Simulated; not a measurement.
Geometry (Å), basis def2-TZVPD:
```xyz
8

O     -0.00967     0.04564     1.10330
C      0.00178     1.15541     0.29161
C     -0.00658    -1.04838     0.29157
C      0.01154     0.72839    -0.98369
C      0.00648    -0.69034    -1.02009
H      0.00104     2.11116     0.78055
H     -0.01465    -2.00173     0.79019
H      0.01162    -1.34508    -1.87357
```

Output of a run of the program:

```
WARN dft: RAYON_NUM_THREADS=4 ignored (pool sized by the plan → 4); use --threads N
Functional definition: B97M-V
integrals: 0.12 GiB planned
1033 factors; their error is unknown
mean field: 1.46 GiB planned
mean field evaluation 1: about -6235.6060 eV, gradient 3.7e1 eV
mean field evaluation 2: about -6230.7769 eV, gradient 4.8e1 eV
mean field evaluation 4: about -6242.0639 eV, gradient 6.0e0 eV
mean field evaluation 8: about -6242.1952 eV, gradient 4.7e-1 eV
mean field evaluation 16: about -6242.1960 eV, gradient 8.0e-3 eV
mean field -6242.19598908 eV, -229.3964714863 hartree, gradient 8.2e-5 eV, S^2 0.760241; 0 other end points of the search recorded, 0 dependent functions left out
the calculation of the forces begins
reference -6242.19605150 eV, -229.3964737802 hartree; 18, 17 occupied and 197, 198 virtual orbitals, 1033 factors
Total energy: -6242.19605150 eV, -229.3964737802 hartree
Atom 0 at    -0.009674     0.045638     1.103304 Å, force     0.001158    -0.010607    -0.134301 eV/Å
Atom 1 at     0.001782     1.155413     0.291613 Å, force     0.000290    -0.133214    -0.089107 eV/Å
Atom 2 at    -0.006580    -1.048378     0.291568 Å, force     0.001984     0.184039    -0.144056 eV/Å
Atom 3 at     0.011543     0.728391    -0.983687 Å, force    -0.002798    -0.247234     0.208430 eV/Å
Atom 4 at     0.006485    -0.690335    -1.020093 Å, force    -0.000451     0.129654     0.105684 eV/Å
Atom 5 at     0.001045     2.111158     0.780547 Å, force    -0.000304    -0.179201    -0.042148 eV/Å
Atom 6 at    -0.014648    -2.001731     0.790192 Å, force     0.000913     0.162091    -0.033343 eV/Å
Atom 7 at     0.011617    -1.345077    -1.873571 Å, force    -0.000791     0.094471     0.128841 eV/Å
Dipole moment:    -0.000488    -0.119693     0.003815 e Å
```

### Question
Write an input that produces this run.

### Answer
Several could match; the one computed here: 
Input:
```yaml
crystal:
  periodic: [false, false, false]
  atoms:
    - {symbol: O, position_ang: [-0.00967373, 0.04563775, 1.10330363]}
    - {symbol: C, position_ang: [0.00178170, 1.15541318, 0.29161270]}
    - {symbol: C, position_ang: [-0.00658038, -1.04837760, 0.29156764]}
    - {symbol: C, position_ang: [0.01154327, 0.72839088, -0.98368653]}
    - {symbol: C, position_ang: [0.00648472, -0.69033507, -1.02009325]}
    - {symbol: H, position_ang: [0.00104465, 2.11115768, 0.78054654]}
    - {symbol: H, position_ang: [-0.01464815, -2.00173065, 0.79019247]}
    - {symbol: H, position_ang: [0.01161747, -1.34507735, -1.87357137]}
basis:
  gaussian:
    orbitals: def2-TZVPD
hamiltonian:
  xc: {name: B97M-V}
magnetization: {spin_polarized: true, initial_magnetization: 1}
output: {forces: true}
```
